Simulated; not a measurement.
# BH7Si2: vertical spin-state energies from a Python script

A script is to give vertical spin-state energies; the system is BH7Si2. SMILES: B[SiH2][SiH3].

All numbers are computed with an electronic-structure code through its Python package. Level of theory: CCSD(T)/6-31G*.

## Step 1: The system

Bond lengths: B1–Si2 1.893 Å, Si2–Si3 2.213 Å, B1–H4 1.118 Å, B1–H5 1.246 Å, Si2–H6 1.485 Å, Si2–H7 1.484 Å, Si3–H8 1.450 Å, Si3–H9 1.496 Å, Si3–H10 1.514 Å. Angles (14 of 15 angles, heavy atoms first): B1–Si2–Si3 107.3°, B1–Si2–H6 110.8°, B1–Si2–H7 110.7°, Si3–Si2–H6 110.2°, Si3–Si2–H7 109.3°, Si2–B1–H4 121.5°, Si2–B1–H5 119.4°, Si2–Si3–H8 110.6°, Si2–Si3–H9 110.4°, Si2–Si3–H10 109.4°, H6–Si2–H7 108.6°, H4–B1–H5 119.1°, H8–Si3–H9 112.8°, H8–Si3–H10 107.3°.

The script reads bh7si2.xyz:

```xyz
10

B    -1.58250    0.47350   -0.78300
Si    0.22250    0.78510   -0.30660
Si    0.93440   -1.00380    0.78540
H    -2.10650   -0.47320   -0.50150
H    -2.20960    1.35010   -1.40720
H     0.33940    1.99080    0.55310
H     1.05710    0.98360   -1.51740
H     0.88780   -2.17390   -0.06900
H     0.16280   -1.18100    2.05440
H     2.37760   -0.80250    1.19480
```

## Step 2: Script

Input file bh7si2_spin.py:

```python
'''Gap between spin states of BH7Si2 at one geometry.'''

import dft as az

BASIS = '6-31G*'
LEVEL = 'ccsd_t'

molecule = az.Crystal.molecule_from_extxyz('bh7si2.xyz')

model = (
    molecule.calculation()
    .basis(gaussian=BASIS)
    .correlation(LEVEL)
    .scf(lower_state_search='light')
)
found = {}
for unpaired in [0, 2]:
    rep = model.spin('collinear', total=unpaired).run(threads=1).report
    s = unpaired / 2
    found[unpaired] = rep['free_energy_ev']
    print(f'2S+1 = {unpaired + 1}: E = {found[unpaired]:.5f} eV, <S^2> = {abs(rep["mean_field"]["state"]["spin_squared"]):.3f} (pure state {s * (s + 1):.2f})')
lowest = min(found, key=found.get)
for unpaired, e in found.items():
    print(f'multiplicity {unpaired + 1}: {(e - found[lowest]):.3f} eV above the lowest')
```

## Step 3: The calls as engine input

The package turns the script's settings into the engine's input (first run):

```yaml
crystal:
  periodic: [false, false, false]
  atoms:
    - { symbol: B, position_ang: [-1.5825, 0.4735, -0.783] }
    - { symbol: Si, position_ang: [0.2225, 0.7851, -0.3066] }
    - { symbol: Si, position_ang: [0.9344, -1.0038, 0.7854] }
    - { symbol: H, position_ang: [-2.1065, -0.4732, -0.5015] }
    - { symbol: H, position_ang: [-2.2096, 1.3501, -1.4072] }
    - { symbol: H, position_ang: [0.3394, 1.9908, 0.5531] }
    - { symbol: H, position_ang: [1.0571, 0.9836, -1.5174] }
    - { symbol: H, position_ang: [0.8878, -2.1739, -0.069] }
    - { symbol: H, position_ang: [0.1628, -1.181, 2.0544] }
    - { symbol: H, position_ang: [2.3776, -0.8025, 1.1948] }
basis:
  gaussian:
    orbitals: "6-31G*"
magnetization:
  spin_polarized: true
  initial_magnetization: 0.0
correlation:
  method: ccsd_t
scf:
  lower_state_search: light
```

## Step 4: Launch

Launch:

```bash
$ python bh7si2_spin.py
```

The log of the run:

```text
2S+1 = 1: E = -16512.35406 eV, <S^2> = 0.000 (pure state 0.00)
2S+1 = 3: E = -16508.96777 eV, <S^2> = 2.014 (pure state 2.00)
multiplicity 1: 0.000 eV above the lowest
multiplicity 3: 3.386 eV above the lowest
```

Wall time 14 s (1 thread of Arm Neoverse V1, shared host); peak memory 0.31 GiB.

## Step 5: Inputs of later runs

The engine's inputs for the other runs:

Run 2, against run 1:

```diff
@@ -19 +19 @@
-  initial_magnetization: 0.0
+  initial_magnetization: 2.0
```

## Step 6: Run by run

One row for each of the 2 runs:

| run | 2S+1 | energy from run 1 (eV) | <S²> | iterations in all | CPU time (s) |
| --- | --- | --- | --- | --- | --- |
| 1 | 1 | 0.0000 | 0.00 | 16 | 4.7 |
| 2 | 3 | 3.3863 | 2.01 | 91 | 9 |

## Step 7: Summary of results

| quantity | value |
| --- | --- |
| runs compared | 2 |
| lowest | run 1 (2S+1 = 1) |
| next above it by | 3.386 eV |

What this shows: In order: multiplicity 1 (+0.00 eV) and multiplicity 3 (+3.39 eV), all at the one geometry. Caveats:
- The geometry is a force-field or estimated start, not a minimum of this method, and the basis set is short of its limit. All parts are taken at fixed geometry, without zero-point energy.
- S² is that of the Hartree-Fock reference.
